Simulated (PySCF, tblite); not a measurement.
Isomers of C5H6F (doublet state). Calculated harmonic vibrations of the isolated species, GFN2-xTB (tblite), most abundant isotopes, no scaling. The method is semi-empirical: single wavenumbers can be off by several per cent or more. One conformer each. Open shells enter through the occupations alone, without spin polarisation, and single modes of such species can be off by tens of per cent.

Electronic energies: B3LYP/pcH-1 single points on the GFN2-xTB geometries (PySCF, gas phase).

```tsv
SMILES	electronic energy, lowest = 0 (kJ/mol)
F/C=C1/[CH]CC1	0.0
[CH2][C@]1(F)C=CC1	68.5
CC1=C(F)C[CH]1	18.3
```

**Question.** How do GFN2-xTB zero-point energies change the relative energies?

**Answer.** 
```csv
SMILES,ZPE (kJ/mol),of it from modes above 1550 cm⁻¹,electronic (kJ/mol),"with ZPE, lowest = 0 (kJ/mol)",lowest mode (cm⁻¹),rings
F/C=C1/[CH]CC1,241.2,118.2,0.0,0.0,152,1
CC1=C(F)C[CH]1,240.1,119.0,18.3,17.2,26,1
[CH2][C@]1(F)C=CC1,234.8,121.5,68.5,62.1,156,1
```

The zero-point energies span 6.4 kJ/mol, from `[CH2][C@]1(F)C=CC1` to `F/C=C1/[CH]CC1`. The order is unchanged.

**Question.** And how do the electronic energies of GFN2-xTB itself compare?

**Answer.** `F/C=C1/[CH]CC1` 0.0; `CC1=C(F)C[CH]1` 28.7; `[CH2][C@]1(F)C=CC1` 102.2 kJ/mol, lowest = 0. Against the energies above, taken from the same isomer `F/C=C1/[CH]CC1`, the largest difference is 33.7 kJ/mol.

**Question.** What do entropy and thermal enthalpy add at 298.15 K and 1 bar (rigid rotor, harmonic oscillator, one conformer each)?

**Answer.** 
```tsv
SMILES	point group	symmetry number	S (J/(mol K))	H − H(0) (kJ/mol)	ZPE + H − H(0) − TS (kJ/mol)
F/C=C1/[CH]CC1	Cs	1	324.2	17.99	162.5
CC1=C(F)C[CH]1	Cs	1	346.1	19.78	156.7
[CH2][C@]1(F)C=CC1	C1	1	327.5	19.00	156.2
```

S holds R ln(2S + 1) for the spin.

Wall times with 12 atoms in the input: PySCF (3 runs), 28 to 48 s each. They ran on one thread of Arm Neoverse N1 or Arm Neoverse V1. The times give a sense of scale. The hosts were shared with other jobs, which can slow a run.
